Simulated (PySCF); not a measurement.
# One shape, several levels: HNO (nitroxyl)

Aim: a comparison of 6 runs (HF/STO-3G, BHLYP/def2-TZVPPD, BLYP/def2-TZVPPD, revPBE/def2-TZVPPD, wB97M-V/def2-TZVPPD, CCSD(T)/def2-TZVPPD) of HNO (nitroxyl). The job is set up through a Python script.

The calculation is run with PySCF 2.14.0.

5 further runs of the same task are left out: 5 set aside as unsound or not needed. Runs told in other sessions of the task aren't counted.

### 1 The system as given

HNO has 3 atoms, charge 0, and is taken as a singlet. SMILES: `N=O`. The N1–H3 distance was set to 1.381 Å, away from the relaxed value.

Bond lengths: N1–O2 1.201 Å. A long bond or contact: N1–H3 1.381 Å.

### 2 The energy at HF/STO-3G (run 1)

Input file run.py:

```python
from pyscf import gto

system = gto.M(
    atom='''
N     -0.210931     0.600954    -0.043801
O      0.833589     0.721764     0.537129
H     -0.492640    -0.715240    -0.351380
''',
    spin=0,
    charge=0,
    basis='sto-3g',
    verbose=3,
    max_memory=1860,
)

myscf = system.RHF()
myscf.conv_tol = 1e-10
myscf.kernel()
if not myscf.converged:
    myscf = myscf.newton().run(myscf.mo_coeff, myscf.mo_occ)

e_tot = myscf.e_tot
print('E(%s) = %.9f' % ('HF', e_tot))
```

Command:

```console
OMP_NUM_THREADS=1 python run.py
```

What it wrote:

```text
converged SCF energy = -128.016733452232
E(HF) = -128.016733452
```

Wall time 0.85 s (1 thread of Arm Neoverse V1, shared host); peak memory 0.12 GiB.

### 3 A single-point energy at BHLYP/def2-TZVPPD (run 2)

Input file input.py:

```python
from pyscf import gto, dft

mol = gto.Mole()
mol.atom = 'N -0.210931 0.600954 -0.043801; O 0.833589 0.721764 0.537129; H -0.492640 -0.715240 -0.351380'
mol.max_memory = 1860
mol.basis = 'def2-tzvppd'
mol.verbose = 3
mol.build()

myscf = dft.RKS(mol)
myscf.xc = 'bhandhlyp'
myscf.grids.level = 5
myscf.conv_tol = 1e-10
myscf.kernel()
if not myscf.converged:
    myscf = myscf.newton().run(myscf.mo_coeff, myscf.mo_occ)

etot = myscf.e_tot
print('E(%s) = %.9f' % ('BHLYP', etot))
```

Command:

```console
OMP_NUM_THREADS=1 python input.py
```

What it wrote:

```text
converged SCF energy = -130.418455886963
E(BHLYP) = -130.418455887
```

Wall time 7.8 s (1 thread of Arm Neoverse V1, shared host); peak memory 0.44 GiB.

Runs 3 to 4 aren't shown in full; the table further down has their settings and results.

### 4 A single-point energy at wB97M-V/def2-TZVPPD (run 5)

Input file run.py:

```python
from pyscf import gto, dft

mol = gto.M(
    atom=[
    ('N', (-0.210931, 0.600954, -0.043801)),
    ('O', (0.833589, 0.721764, 0.537129)),
    ('H', (-0.492640, -0.715240, -0.351380)),
],
    verbose=3,
    max_memory=1860,
    basis='def2-tzvppd',
)

calc0 = dft.RKS(mol, xc='wb97m-v')
calc0.conv_tol = 1e-10
calc0.grids.level = 5
calc0.nlcgrids.level = 1
calc0.kernel()
if not calc0.converged:
    calc0 = calc0.newton().run(calc0.mo_coeff, calc0.mo_occ)

etot = calc0.e_tot
print('E(%s) = %.9f' % ('WB97M-V', etot))
```

Command:

```console
OMP_NUM_THREADS=1 python run.py
```

What it wrote:

```text
converged SCF energy = -130.464314848642
E(WB97M-V) = -130.464314849
```

Wall time 29 s (1 thread of Arm Neoverse V1, shared host); peak memory 0.51 GiB.

### 5 A single-point energy at CCSD(T)/def2-TZVPPD (run 6)

Input file geometry.xyz:

```xyz
3

N     -0.210931     0.600954    -0.043801
O      0.833589     0.721764     0.537129
H     -0.492640    -0.715240    -0.351380
```

Input file run.py:

```python
from pyscf import gto, scf, cc

mol = gto.M(
    atom='geometry.xyz',
    verbose=4,
    max_memory=1860,
    charge=0,
    basis='def2-tzvppd',
)

mf = scf.RHF(mol)
mf.conv_tol = 1e-10
mf.kernel()
if not mf.converged:
    mf = mf.newton().run(mf.mo_coeff, mf.mo_occ)

mycc = cc.CCSD(mf, frozen=2)
mycc.kernel()
e_t = mycc.ccsd_t()
etot = mycc.e_tot + e_t
print('E(%s) = %.9f' % ('CCSD(T)', etot))
```

Command:

```console
OMP_NUM_THREADS=1 python run.py
```

What it wrote:

```text
PySCF version 2.14.0

[... 61 lines left out ...]
converged SCF energy = -129.798727453935
[... 12 lines left out ...]
Init t2, MP2 energy = -130.250475182657  E_corr(MP2) -0.451747728722005
[... 15 lines left out ...]
CCSD converged
[... 2 lines left out ...]
E(CCSD(T)) = -130.279474349
```

Run time: 22 s. Hardware: 1 thread of Arm Neoverse V1, shared host; peak memory 0.5 GiB.

### 6 All runs side by side

```csv
run,level,integration grid,nlc grid,energy (Eh),dipole moment (D) of the reference,HOMO energy (eV),LUMO energy (eV),wall time
1,HF/STO-3G,–,–,-128.016733,1.00,-8.29,5.99,0.85 s
2,BHLYP/def2-TZVPPD,5,–,-130.418456,1.12,-8.74,-1.63,7.8 s
3,BLYP/def2-TZVPPD,5,–,-130.500412,0.60,-5.83,-4.52,6.9 s
4,revPBE/def2-TZVPPD,5,–,-130.483173,0.56,-5.81,-4.51,7.5 s
5,wB97M-V/def2-TZVPPD,5,1,-130.464315,0.95,-9.59,-0.51,29 s
6,CCSD(T)/def2-TZVPPD,–,–,-130.279474,1.41,-10.99,1.91,22 s
```

### 7 What came out

| quantity | value |
| --- | --- |
| run 6: total energy | -130.27947 Eh |
| run 6: dipole moment (Hartree–Fock density) | 1.41 D |
| run 6: HOMO energy (Hartree–Fock orbitals) | -10.99 eV |
| run 6: LUMO energy (Hartree–Fock orbitals) | 1.91 eV |
| run 6: HOMO–LUMO gap (Hartree–Fock orbitals) | 12.90 eV |
| run 6: correlation energy (2 core orbitals frozen) | -480.7 mEh |
| run 6: (T) correction | -23.42 mEh |
| run 6: T1 diagnostic | 0.021 |

Over runs 1, 2, 3, 4, 5 the dipole moment (its size) runs from 0.56 D (revPBE/def2-TZVPPD) to 1.12 D (BHLYP/def2-TZVPPD). Over runs 1, 2, 3, 4, 5 the HOMO–LUMO gap runs from 1.31 eV (revPBE/def2-TZVPPD) to 14.28 eV (HF/STO-3G). The two ends differ in method and basis. Totals of different functionals can't be ranked against each other. In run 1 the basis is minimal, so the values are rough. All runs together took 74 s, the longest 29 s.
